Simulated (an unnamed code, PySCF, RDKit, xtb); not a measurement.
# C2HF3S: from the formula to a structure, part 2 of 2

Task: start from the formula C2HF3S, draw up candidate structures, narrow them down in stages, and characterise the one that lies lowest at 600 K.

xtb, the unnamed code and PySCF; isolated molecules. Earlier steps stand in the parts before.

### Step 11. c052a at CCSD(T)/def2-SVP

File input.yaml:

```yaml
crystal:
  periodic: [false, false, false]
  atoms:
    - {symbol: C, position_ang: [1.428541, 1.242570, -0.104983]}
    - {symbol: C, position_ang: [1.376565, -0.233563, -0.464940]}
    - {symbol: F, position_ang: [0.939823, 1.934135, -1.121123]}
    - {symbol: F, position_ang: [1.870398, -0.984463, 0.518107]}
    - {symbol: F, position_ang: [2.107426, -0.425970, -1.580245]}
    - {symbol: S, position_ang: [1.952964, 1.895576, 1.252679]}
    - {symbol: H, position_ang: [0.331991, -0.534305, -0.672190]}
basis:
  gaussian: {orbitals: def2-SVP}
correlation: {method: ccsd_t, frozen_orbitals: {C: 1, H: 0, S: 5, F: 1}}
```

Launch:

```
$ dft run input.yaml --threads 1 --pin off --max-ram 2610MiB --events-out events.jsonl --progress --plain --runs-dir runs
```

The log of the run (excerpt; [...] marks lines left out):

```text
Warning: RAYON_NUM_THREADS=1 ignored (pool sized by the plan → 1); use --threads N
Functional definition: HF
  name "HF"
[...]
891 factors; integrals over basis functions are off by at most 1.1e-3 eV
[...]
mean field -20998.94077839 eV, -771.6968400126 hartree, gradient 1.5e-6 eV, S^2 0.000000; 0 other end points of the search recorded, 0 dependent functions left out; unrestricted orbitals would lower it
10 core orbitals not correlated: weight in the atoms' cores, before any rotation towards them, 1.000 or more for the frozen orbitals, at most 0.000 for the correlated occupied ones
reference -20998.94077839 eV, -771.6968400126 hartree; 18, 18 occupied and 65, 65 virtual orbitals, 891 factors
second order -25.47309910 eV of doubles, -0.00000000 eV of singles
cycle   1  -25.44688667 eV  change    2.6e-2 eV  update   1.2e-1
[...]
cycle  10  -26.20842473 eV  change   -3.6e-5 eV  update   3.5e-5
perturbative correction -0.71231299 eV, -0.0261770195 hartree
Total energy: -21025.86151611 eV, -772.6861588763 hartree
```

It took 16 s on 1 thread of Intel Xeon at 2.70GHz, shared host.

For c816a, c052a the log finds that unrestricted Hartree-Fock orbitals lie lower, a sign to watch the closed-shell reference there.

### Step 12. Free energies and the winner

Energies in kcal/mol from c816a; G adds the thermal terms to the CCSD(T)/def2-SVP + MP2/def2-TZVPP - MP2/def2-SVP energy. The columns left of the relaxed level are at the tight-binding geometries.

```tsv
label	SMILES	spin	GFN2-xTB	HF/STO-3G	r2SCAN-D4/def2-SVP	PBE0-D3(BJ)/def2-SVP	HF/def2-SVP	MP2/def2-SVP	CCSD(T)/def2-SVP + MP2/def2-TZVPP - MP2/def2-SVP	G	share at equilibrium	T1
c816a	FC(F)(F)C=S	singlet	0.0	0.0	0.0	0.0	0.0	0.0	0.0	0.0	99.2 %	0.013
c052a	FC(=S)C(F)F	singlet	2.0	1.5	7.1	6.8	10.3	8.8	6.6	5.8	0.8 %	0.014
c859a	F[C@@H]1SC1(F)F	singlet	-0.1	-5.1	12.7	11.5	22.4	18.7	15.4	16.4	< 0.1 %	0.012
```

Lowest found: c816a, `FC(F)(F)C=S`, a singlet of point group Cs. Bond lengths: C1–C2 1.514 Å, C1–F3 1.336 Å, C1–F4 1.336 Å, C1–F5 1.320 Å, C2–S6 1.601 Å, C2–H7 1.102 Å. Angles: C1–C2–S6 125.0°, C2–C1–F3 109.3°, C2–C1–F4 109.3°, C2–C1–F5 113.5°, F3–C1–F4 107.7°, F3–C1–F5 108.5°, F4–C1–F5 108.5°, C1–C2–H7 111.8°, S6–C2–H7 123.1°.

```xyz
7

C     1.2898    0.9920   -0.0865
C     1.6526   -0.3729   -0.6311
F     2.3756    1.7701   -0.0892
F     0.3825    1.5587   -0.8865
F     0.8029    0.9576    1.1399
S     1.4866   -1.7528    0.1635
H     2.0524   -0.3124   -1.6562
```

### Step 13. Density, orbitals and dipole (PBE0/def2-TZVPD)

File input.yaml:

```yaml
basis:
  gaussian: {orbitals: def2-TZVPD}
crystal:
  periodic: [false, false, false]
  atoms:
    - {symbol: C, position_ang: [1.289815, 0.992013, -0.086475]}
    - {symbol: C, position_ang: [1.652570, -0.372916, -0.631096]}
    - {symbol: F, position_ang: [2.375649, 1.770115, -0.089194]}
    - {symbol: F, position_ang: [0.382498, 1.558685, -0.886547]}
    - {symbol: F, position_ang: [0.802864, 0.957551, 1.139913]}
    - {symbol: S, position_ang: [1.486569, -1.752775, 0.163541]}
    - {symbol: H, position_ang: [2.052421, -0.312446, -1.656165]}
output: {forces: true, orbitals: {seedname: orbitals}}
hamiltonian: {xc: pbe0}
```

Launch:

```
$ dft run input.yaml --threads 1 --pin off --max-ram 2610MiB --events-out events.jsonl --progress --plain --runs-dir runs
```

The log of the run (excerpt; [...] marks lines left out):

```text
Warning: RAYON_NUM_THREADS=1 ignored (pool sized by the plan → 1); use --threads N
[... 2 set-up lines as earlier in the session ...]
[...]
1305 factors; their error is unknown
[...]
mean field -21066.39595647 eV, -774.1757720841 hartree, gradient 1.7e-5 eV, S^2 0.000000; 0 other end points of the search recorded, 0 dependent functions left out
[...]
reference -21066.39600435 eV, -774.1757738439 hartree; 28, 28 occupied and 221, 221 virtual orbitals, 1305 factors
Total energy: -21066.39600435 eV, -774.1757738439 hartree
Atom 0 at     1.289815     0.992013    -0.086475 Å, force     0.029747    -0.267451    -0.003522 eV/Å
Atom 1 at     1.652570    -0.372916    -0.631096 Å, force     0.092445    -0.317883    -0.145356 eV/Å
Atom 2 at     2.375649     1.770115    -0.089194 Å, force     0.126619     0.126054     0.015534 eV/Å
Atom 3 at     0.382498     1.558685    -0.886547 Å, force    -0.123421     0.099317    -0.083949 eV/Å
Atom 4 at     0.802864     0.957551     1.139913 Å, force    -0.047318     0.073380     0.098956 eV/Å
Atom 5 at     1.486569    -1.752775     0.163541 Å, force     0.048750     0.315640    -0.210159 eV/Å
Atom 6 at     2.052421    -0.312446    -1.656165 Å, force    -0.126823    -0.029057     0.328496 eV/Å
Dipole moment:     0.100485    -0.112777    -0.223161 e Å
```

Run time: 16 s. Hardware: 1 thread of Intel Xeon at 2.70GHz, shared host; peak memory 0.71 GiB.

### Step 14. Frequencies after a tight-binding relaxation (GFN2-xTB)

File start.xyz:

```xyz
7
c816a
C      1.289815     0.992013    -0.086475
C      1.652570    -0.372916    -0.631096
F      2.375649     1.770115    -0.089194
F      0.382498     1.558685    -0.886547
F      0.802864     0.957551     1.139913
S      1.486569    -1.752775     0.163541
H      2.052421    -0.312446    -1.656165
```

Launch:

```
$ xtb start.xyz --gfn 2 --ohess tight
```

The log of the run (excerpt; [...] marks lines left out):

```text
* xtb version 6.7.1
[...]
          :  # basis functions                  31          :
[...]
          :  # electrons                        36          :
[...]
          :  Hamiltonian                  GFN2-xTB          :
[...]
          :  net charge                          0          :
          :  unpaired electrons                  0          :
[...]
   *** convergence criteria satisfied after 10 iterations ***
[...]
   *** GEOMETRY OPTIMIZATION CONVERGED AFTER 5 ITERATIONS ***
[...]
   *** convergence criteria satisfied after 3 iterations ***
[...]
         ::                     SUMMARY                     ::
         :::::::::::::::::::::::::::::::::::::::::::::::::::::
         :: total energy             -22.191297306031 Eh    ::
         :: gradient norm              0.000425015287 Eh/a0 ::
         :: HOMO-LUMO gap              1.087193744501 eV    ::
         ::.................................................::
         :: SCC energy               -22.288197802108 Eh    ::
         :: -> isotropic ES            0.042620703160 Eh    ::
         :: -> anisotropic ES          0.001957830924 Eh    ::
         :: -> anisotropic XC         -0.013194384034 Eh    ::
         :: -> dispersion             -0.004062900373 Eh    ::
         :: repulsion energy           0.096900496078 Eh    ::
         :: add. restraining           0.000000000000 Eh    ::
         :: total charge              -0.000000000000 e     ::
         :::::::::::::::::::::::::::::::::::::::::::::::::::::
[...]
        18        2.0000           -0.4110822             -11.1861 (HOMO)
        19                         -0.3711285             -10.0989 (LUMO)
[...]
     #   Z          covCN         q      C6AA      α(0)
     1   6 C        3.372     0.489    16.727     6.392
     2   6 C        2.882    -0.003    28.109     8.692
     3   9 F        0.791    -0.196    11.197     3.953
     4   9 F        0.791    -0.196    11.197     3.953
     5   9 F        0.791    -0.182    11.049     3.926
     6  16 S        1.020    -0.008   139.526    19.978
     7   1 H        0.925     0.098     1.807     2.102
[...]
          | TOTAL ENERGY              -22.191297306031 Eh   |
          | TOTAL ENTHALPY            -22.155698324853 Eh   |
          | TOTAL FREE ENERGY         -22.193302409662 Eh   |
          | GRADIENT NORM               0.000424977584 Eh/α |
[...]
```

### Step 15. Electronic excitations (TD-CAM-B3LYP/def2-SVPD)

An in-house driver calls PySCF's response routines at TD-CAM-B3LYP/def2-SVPD; it has no typed input.

The log of the run:

```text
coarse grid: 7680 points
cycle   1  E = -773.7641235730  dE =  1.060e+00  |g| = 9.449e-01  |ddm| = 3.206e+00
cycle   2  E = -773.6078927305  dE =  1.562e-01  |g| = 1.356e+00  |ddm| = 1.968e+00
cycle   3  E = -773.9423239398  dE = -3.344e-01  |g| = 1.024e-01  |ddm| = 1.204e+00
cycle   4  E = -773.9441495464  dE = -1.826e-03  |g| = 6.012e-02  |ddm| = 1.662e-01
cycle   5  E = -773.9450609518  dE = -9.114e-04  |g| = 1.084e-02  |ddm| = 8.666e-02
cycle   6  E = -773.9450875838  dE = -2.663e-05  |g| = 3.093e-03  |ddm| = 1.318e-02
cycle   7  E = -773.9450906883  dE = -3.104e-06  |g| = 1.119e-03  |ddm| = 6.988e-03
final grid: 74352 points
cycle   8  E = -774.0302578463  dE = -1.850e-05  |g| = 4.371e-03  |ddm| = 2.779e-02
cycle   9  E = -774.0302554916  dE =  2.355e-06  |g| = 5.698e-03  |ddm| = 7.398e-03
cycle  10  E = -774.0302612068  dE = -5.715e-06  |g| = 3.871e-04  |ddm| = 4.550e-03
cycle  11  E = -774.0302612384  dE = -3.163e-08  |g| = 2.440e-04  |ddm| = 6.746e-04
cycle  12  E = -774.0302612530  dE = -1.458e-08  |g| = 5.276e-05  |ddm| = 3.293e-04
cycle  13  E = -774.0302612536  dE = -6.494e-10  |g| = 1.923e-05  |ddm| = 7.118e-05
converged SCF energy = -774.0302612536

Static polarisability (au): isotropic 47.148, principal 37.665 42.282 61.497

Singlet excitations
state   eV       nm        f      main configurations
  1   2.2073    561.7   0.00000   H->L 1.00
  2   6.2965    196.9   0.21591   H-1->L 0.94
  3   6.6979    185.1   0.00200   H-2->L 0.92
  4   6.9252    179.0   0.07235   H->L+1 0.88
  5   7.1855    172.5   0.02634   H->L+2 0.91
  6   7.6037    163.1   0.00210   H-3->L 0.87
  7   8.0236    154.5   0.00076   H->L+4 0.95
  8   8.0250    154.5   0.05400   H->L+3 0.73, H->L+5 0.15

Triplet excitations (Tamm-Dancoff, eV): 1.6508 3.2043 5.7287
```

The roots found:

```tsv
excited state	energy (eV)	strength
1	2.207	0.0000
2	6.296	0.2159
3	6.698	0.0020
4	6.925	0.0723
5	7.186	0.0263
6	7.604	0.0021
7	8.024	0.0008
8	8.025	0.0540
```

### Step 16. NMR shieldings (GIAO PBE0/pcSseg-1)

An in-house driver calls PySCF's response routines at GIAO PBE0/pcSseg-1; it has no typed input.

The log of the run:

```text
coarse grid: 7680 points
cycle   1  E = -773.7575377739  dE =  1.019e+00  |g| = 8.792e-01  |ddm| = 2.533e+00
cycle   2  E = -773.5207264569  dE =  2.368e-01  |g| = 1.463e+00  |ddm| = 1.376e+00
cycle   3  E = -773.8852346517  dE = -3.645e-01  |g| = 1.862e-01  |ddm| = 1.033e+00
cycle   4  E = -773.8926953619  dE = -7.461e-03  |g| = 8.025e-02  |ddm| = 2.391e-01
cycle   5  E = -773.8944557379  dE = -1.760e-03  |g| = 9.494e-03  |ddm| = 9.167e-02
cycle   6  E = -773.8944727485  dE = -1.701e-05  |g| = 2.258e-03  |ddm| = 9.860e-03
cycle   7  E = -773.8944736790  dE = -9.305e-07  |g| = 6.302e-04  |ddm| = 2.245e-03
final grid: 74352 points
cycle   8  E = -773.9507479539  dE = -2.210e-05  |g| = 8.508e-03  |ddm| = 1.741e-02
cycle   9  E = -773.9506915224  dE =  5.643e-05  |g| = 1.703e-02  |ddm| = 2.149e-02
cycle  10  E = -773.9507647902  dE = -7.327e-05  |g| = 1.270e-03  |ddm| = 1.600e-02
cycle  11  E = -773.9507651249  dE = -3.347e-07  |g| = 2.977e-04  |ddm| = 1.213e-03
cycle  12  E = -773.9507651376  dE = -1.272e-08  |g| = 7.172e-05  |ddm| = 1.886e-04
cycle  13  E = -773.9507651386  dE = -9.636e-10  |g| = 2.430e-05  |ddm| = 6.768e-05
converged SCF energy = -773.9507651386

GIAO shielding tensors (ppm)
atom      isotropic    diamagn.    paramagn.     s11        s22        s33       span
  0 C       65.284     239.595    -174.310     44.783     58.167     92.903     48.120
  1 C      -58.753     259.175    -317.928   -224.745    -78.078    126.563    351.308
  2 F      258.099     468.808    -210.709    181.540    257.274    335.484    153.944
  3 F      258.244     475.012    -216.768    181.605    257.363    335.764    154.159
  4 F      278.064     474.970    -196.906    212.879    288.339    332.974    120.095
  5 S     -781.644    1055.568   -1837.212  -2703.281   -474.726    833.075   3536.356
  6 H       20.476      27.258      -6.782     17.520     20.371     23.538      6.019
```

Isotropic shieldings, averaged over atoms that the bond graph makes equivalent (absolute, not shifts):

```tsv
atoms	shielding (ppm)
C1	65.3
C2	-58.8
F3, F4, F5	264.8
S6	-781.6
H7	20.48
```

### Step 17. The cation at the same geometry (PBE0/def2-TZVPD)

Changes to input.yaml since step 13:

```diff
@@ -1,3 +1 @@
-basis:
-  gaussian: {orbitals: def2-TZVPD}
 crystal:
@@ -12,3 +10,10 @@
     - {symbol: H, position_ang: [2.052421, -0.312446, -1.656165]}
-output: {forces: true, orbitals: {seedname: orbitals}}
-hamiltonian: {xc: pbe0}
+basis:
+  gaussian:
+    orbitals: def2-TZVPD
+total_charge: 1
+magnetization:
+  spin_polarized: true
+  initial_magnetization: 1
+hamiltonian:
+  xc: pbe0
```

Launch:

```
$ dft run input.yaml --threads 1 --pin off --max-ram 2610MiB --events-out events.jsonl --progress --plain --runs-dir runs
```

The log of the run:

```text
Warning: RAYON_NUM_THREADS=1 ignored (pool sized by the plan → 1); use --threads N
[... 2 set-up lines as earlier in the session ...]
  parameter a = 0.25
  parameter kappa = 0.804
  parameter beta = 0.06672455060314922
  exchange = (1 - a)*pbe_x(kappa = kappa, mu = beta*pi^2/3) + a*exact_x
  correlation = pbe_c(beta = beta)
1305 factors; their error is unknown
mean field evaluation 1: about -21042.2566 eV, gradient 6.0e1 eV
mean field evaluation 2: about -20998.5482 eV, gradient 1.1e2 eV
mean field evaluation 4: about -21056.2173 eV, gradient 9.2e0 eV
mean field evaluation 8: about -21056.5201 eV, gradient 1.8e-1 eV
mean field evaluation 16: about -21056.5674 eV, gradient 5.7e-3 eV
mean field -21056.56743486 eV, -773.8145805771 hartree, gradient 2.0e-5 eV, S^2 0.766307; 0 other end points of the search recorded, 0 dependent functions left out
reference -21056.56747121 eV, -773.8145819130 hartree; 28, 27 occupied and 221, 222 virtual orbitals, 1305 factors
Total energy: -21056.56747121 eV, -773.8145819130 hartree
```

It took 23 s on 1 thread of Intel Xeon at 2.70GHz, shared host; peak memory 0.58 GiB.

Difference from the parent: 9.83 eV.

### Step 18. The anion at the same geometry (PBE0/def2-TZVPD)

Changes to input.yaml since step 17:

```diff
@@ -13,3 +13,3 @@
     orbitals: def2-TZVPD
-total_charge: 1
+total_charge: -1
 magnetization:
@@ -18,2 +18,4 @@
 hamiltonian:
-  xc: pbe0
+  xc: {name: PBE0}
+scf:
+  lower_state_search: off
```

Launch:

```
$ dft run input.yaml --threads 1 --pin off --max-ram 2610MiB --events-out events.jsonl --progress --plain --runs-dir runs
```

The log of the run (excerpt; [...] marks lines left out):

```text
Warning: RAYON_NUM_THREADS=1 ignored (pool sized by the plan → 1); use --threads N
[... 2 set-up lines as earlier in the session ...]
[...]
1305 factors; their error is unknown
[...]
mean field -21067.60485730 eV, -774.2201983703 hartree, gradient 2.3e-6 eV, S^2 0.756307; 0 other end points of the search recorded, 0 dependent functions left out
reference -21067.60490381 eV, -774.2202000795 hartree; 29, 28 occupied and 220, 221 virtual orbitals, 1305 factors
Total energy: -21067.60490381 eV, -774.2202000795 hartree
Checks for a lower state left out: stability, starts, cluster_reference, orbital_swaps, neighbouring_geometries, increment
```

Wall time 17 s (1 thread of Intel Xeon at 2.70GHz, shared host).

Parent less the species with the added electron: 1.21 eV.

### Step 19. The triplet at the same geometry (PBE0/def2-TZVPD)

File input.yaml:

```yaml
crystal:
  periodic: [false, false, false]
  atoms:
    - symbol: C
      position_ang: [1.289815, 0.992013, -0.086475]
    - symbol: C
      position_ang: [1.652570, -0.372916, -0.631096]
    - symbol: F
      position_ang: [2.375649, 1.770115, -0.089194]
    - symbol: F
      position_ang: [0.382498, 1.558685, -0.886547]
    - symbol: F
      position_ang: [0.802864, 0.957551, 1.139913]
    - symbol: S
      position_ang: [1.486569, -1.752775, 0.163541]
    - symbol: H
      position_ang: [2.052421, -0.312446, -1.656165]
basis:
  gaussian:
    orbitals: def2-TZVPD
magnetization:
  spin_polarized: true
  initial_magnetization: 2
hamiltonian:
  xc: pbe0
```

Launch:

```
$ dft run input.yaml --threads 1 --pin off --max-ram 2610MiB --events-out events.jsonl --progress --plain --runs-dir runs
```

The log of the run (excerpt; [...] marks lines left out):

```text
Warning: RAYON_NUM_THREADS=1 ignored (pool sized by the plan → 1); use --threads N
[... 7 set-up lines as earlier in the session ...]
1305 factors; their error is unknown
mean field evaluation 1: about -21059.0922 eV, gradient 3.9e1 eV
mean field evaluation 2: about -21052.9654 eV, gradient 5.1e1 eV
mean field evaluation 4: about -21064.6430 eV, gradient 3.8e0 eV
mean field evaluation 8: about -21064.7061 eV, gradient 1.7e-1 eV
mean field evaluation 16: about -21064.7568 eV, gradient 5.9e-4 eV
mean field -21064.75676774 eV, -774.1155330094 hartree, gradient 1.8e-5 eV, S^2 2.008985; 2 other end points of the search recorded, 0 dependent functions left out
reference -21064.75681778 eV, -774.1155348486 hartree; 29, 27 occupied and 220, 222 virtual orbitals, 1305 factors
Total energy: -21064.75681778 eV, -774.1155348486 hartree
```

Wall time 23 s (1 thread of Intel Xeon at 2.70GHz, shared host); peak memory 0.6 GiB.

It lies 1.64 eV above the singlet.

### Step 20. Outcome

This closing draws on all 2 parts.

| quantity | value |
| --- | --- |
| lowest structure found | FC(F)(F)C=S, singlet, Cs |
| next finalist | FC(=S)C(F)F, singlet, 5.8 kcal/mol higher in G |
| share at equilibrium, among the finalists | 99.2 % |
| funnel | 49 starts, 35 minima at GFN2-xTB, 15 screening runs, 3 relaxed, 3 ranked |
| harmonic wavenumbers, lowest and highest (PBE0-D3(BJ)/def2-SVP) | 63 and 3134 cm⁻¹ |
| rotational constants, same geometry | 0.1839, 0.06187, 0.06114 cm⁻¹ |
| dipole moment (PBE0/def2-TZVPD) | 1.29 D |
| HOMO energy (PBE0/def2-TZVPD) | -7.48 eV |
| LUMO energy (PBE0/def2-TZVPD) | -3.35 eV |
| HOMO–LUMO gap (PBE0/def2-TZVPD) | 4.13 eV |
| lowest excitation (TD-CAM-B3LYP/def2-SVPD) | 2.21 eV (f = 0.000) |
| strongest of the states computed, same level | 6.30 eV (f = 0.216) |
| lowest triplet excitation, same level, Tamm-Dancoff | 1.65 eV |
| vertical ionisation energy | 9.83 eV |
| vertical electron affinity | 1.21 eV |
| vertical triplet less singlet | +1.64 eV |

The search ends on `FC(F)(F)C=S`. The margin of 5.8 kcal/mol over the next finalist is beyond the usual error of the last level; it says nothing of structures that weren't ranked. r2SCAN-D4/def2-SVP, PBE0-D3(BJ)/def2-SVP, HF/def2-SVP and MP2/def2-SVP already put its bonding pattern lowest among the structures in one piece; GFN2-xTB and HF/STO-3G favour the singlet F[C@@H]1SC1(F)F. Lowest found is not proven lowest: the search is finite, and each finalist counts with one conformer. Patterns outside the rules of the enumeration were met only by chance.
